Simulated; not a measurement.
CuCl (zinc blende, F-43m), r²SCAN in a plane-wave PAW code, all energies at zero smearing, with the estimated change up to a 700 eV cutoff added, with one set of potentials and settings (totals compare only within such a set). Cell of 2 atoms (1 Cu, 1 Cl): -7715.865 eV.

```json
[
 {"element": "Cu", "reference phase": "Fm-3m, 1 atoms in the cell", "E (eV/atom)": "-6631.2396"},
 {"element": "Cl", "reference phase": "Cmce, 4 atoms in the cell", "E (eV/atom)": "-1083.6259"}
]
```

Formation energy per atom, worked out: (-7715.865 − 1×(-6631.2396) − 1×(-1083.6259))/2 = -0.500 eV/atom (-48 kJ per mol of atoms), at 0 K, without zero-point energy or fitted corrections.

Measured, for comparison: ΔH_f (eV/atom) -0.71 [room temperature; 298 K; as given in CRC Handbook of Chemistry and Physics, Standard Thermodynamic Properties of Chemical Substances] against -0.50. The calculation is for a static lattice.

The cell was relaxed with r²SCAN under the symmetry of its start; phonons on a q-mesh show no instability. The run is not spin-polarised. The references are the lowest solids computed at this level, not always the standard phases (solids in place of the gases).

Potentials: the later of the program's two PAW sets.
